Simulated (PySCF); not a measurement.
Gas-phase reaction: HF + C2HF3 → 2 CHF2

Method: PySCF energies plus ideal-gas RRHO corrections (1 bar). † marks an energy on the PBE0/def2-TZVP geometry and frequencies. MP2 and CCSD(T) freeze the core. Open shells (unrestricted): CHF2 (multiplicity 2); the rest are closed-shell singlets. CHF2: computed as isolated molecules; such fragments, hydroxides, amides, oligomers or adducts are transient or little studied in the gas. MP2 isn't extrapolated to the basis-set limit. CCSD(T) isn't extrapolated to the basis-set limit.

| level | ΔH°(298 K), kJ |
|---|---|
| CCSD(T)/def2-SVP† | … |
| MP2/def2-SVP† | 260 |
| PBE/def2-TZVP† | … |
| PBE0/def2-QZVP† | 252 |
| PBE0/def2-SVP† | 233 |
| LDA/def2-TZVP† | 292 |
| ωB97M-V/def2-TZVP† | … |

**Question.** Complete the blanks.

**Answer.** 
- CCSD(T)/def2-SVP†, ΔH°(298 K), kJ: 253
- PBE/def2-TZVP†, ΔH°(298 K), kJ: 253
- ωB97M-V/def2-TZVP†, ΔH°(298 K), kJ: 270
